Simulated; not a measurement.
**AlCl (charge +1): vertical energies of changing the electron count**

What does it cost to change the electron count of AlCl (charge +1)? Wanted for AlCl (charge +1): vertical energies of changing the electron count.

All numbers are computed with the Python package of the program. Level of theory: CCSD(T)/def2-SVPD.

### Step 1. Starting point

Bond lengths: Al1–Cl2 2.265 Å.

No structure file is read: the coordinates are typed or built in the script.

### Step 2. Script

File alcl.py:

```python
"""Vertical ionisation energy and electron affinity of AlCl(+)."""

import logging
import sys

import dft as az
from ase import Atoms

logging.basicConfig(stream=sys.stdout, format="[%(levelname)s] %(message)s")
logger = logging.getLogger("dft_job")
logger.setLevel(logging.INFO)


def single_point(molecule, charge=0, unpaired=0):
    calc = (
        molecule.calculation()
        .basis(gaussian="def2-SVPD")
        .correlation("ccsd_t")
    )
    if charge:
        calc = calc.charge(charge)
    if unpaired:
        calc = calc.spin("collinear", total=unpaired)
    report = calc.run().report
    if report["published_state_doubts"]:
        print("  doubts:", report["published_state_doubts"])
    return report["free_energy_ev"]


def main() -> None:
    atoms = Atoms(["Al", "Cl"], positions=[
        (0.0, 0.0, 0.0),
        (0.0, 0.0, 2.265),
    ])
    molecule = az.Crystal.molecule_from_ase(atoms)

    # total-energy differences at one geometry
    parent = single_point(molecule, 1, 1)
    cation = single_point(molecule, 2, 0)
    logger.info(f"E(N)   = {parent:.5f} eV")
    logger.info(f"E(N-1) = {cation:.5f} eV  (0 unpaired)")
    logger.info(f"vertical ionisation energy {cation - parent:.3f} eV")
    other = single_point(molecule, 2, 2)
    logger.info(f"to the state with 2 unpaired electrons: {other - parent:.3f} eV")
    anion = single_point(molecule, 0, 0)
    logger.info(f"E(N+1) = {anion:.5f} eV  (0 unpaired)")
    logger.info(f"vertical electron affinity {parent - anion:.3f} eV" + ("" if anion < parent else " (unbound in this basis)"))
    logger.info(f"fundamental gap IP - EA = {cation + anion - 2 * parent:.3f} eV")


if __name__ == "__main__":
    main()
```

### Step 3. What the engine is handed

The package turns the script's settings into the engine's input (first run):

```yaml
crystal:
  periodic: [false, false, false]
  atoms:
    - { symbol: Al, position_ang: [0.0, 0.0, 0.0] }
    - { symbol: Cl, position_ang: [0.0, 0.0, 2.265] }
basis:
  gaussian:
    orbitals: def2-SVPD
magnetization:
  spin_polarized: true
  initial_magnetization: 1.0
total_charge: 1.0
correlation:
  method: ccsd_t
```

### Step 4. Launch

On the command line:

```
> python alcl.py
```

Standard output:

```text
[INFO] E(N)   = -19078.91738 eV
[INFO] E(N-1) = -19061.80397 eV  (0 unpaired)
[INFO] vertical ionisation energy 17.113 eV
[INFO] to the state with 2 unpaired electrons: 17.376 eV
[INFO] E(N+1) = -19088.35408 eV  (0 unpaired)
[INFO] vertical electron affinity 9.437 eV
[INFO] fundamental gap IP - EA = 7.677 eV
```

Wall time 5.9 s (1 thread of Arm Neoverse V2, shared host); peak memory 0.2 GiB.

### Step 5. Inputs of later runs

The engine's inputs for the other runs:

Run 2, against run 1:

```diff
@@ -9,4 +9 @@
-magnetization:
-  spin_polarized: true
-  initial_magnetization: 1.0
-total_charge: 1.0
+total_charge: 2.0
```

Run 3, against run 1:

```diff
@@ -11,2 +11,2 @@
-  initial_magnetization: 1.0
-total_charge: 1.0
+  initial_magnetization: 2.0
+total_charge: 2.0
```

Run 4, against run 1:

```diff
@@ -9,4 +8,0 @@
-magnetization:
-  spin_polarized: true
-  initial_magnetization: 1.0
-total_charge: 1.0
```

### Step 6. The runs side by side

From the records of these 4 runs:

```
run           system  unpaired or total moment  energy (eV)  <S²>  iterations in all  CPU time (s)
  1  AlCl, charge +1                         1  -19078.9174  0.77                397           2.9
  2  AlCl, charge +2                   not set  -19061.8040  0.00                 82          0.73
  3  AlCl, charge +2                         2  -19061.5418  2.01                101           1.4
  4             AlCl                   not set  -19088.3541  0.00                 16           0.4
```

Totals carry meaning only in balanced differences at one level of theory.

### Step 7. Results

| quantity | value |
| --- | --- |
| vertical ionisation energy | 17.113 eV |
| vertical electron affinity | 9.437 eV |
| runs compared | 4 |

What this shows: All 4 runs converged, in 16 to 397 cycles. What to keep in mind:
- The geometry is a force-field or estimated start, not a minimum of this method, and the basis set is short of its limit. All parts are taken at fixed geometry, without zero-point energy. At an unrelaxed start these energies can be a whole eV from those at the minimum, and a small affinity can change sign.
- The species is open-shell (spin multiplicity 2).
- Only the spin states typed were run; another state of an ion can lie lower, by up to an eV or two.
- The spin state was assumed, and another may lie lower.
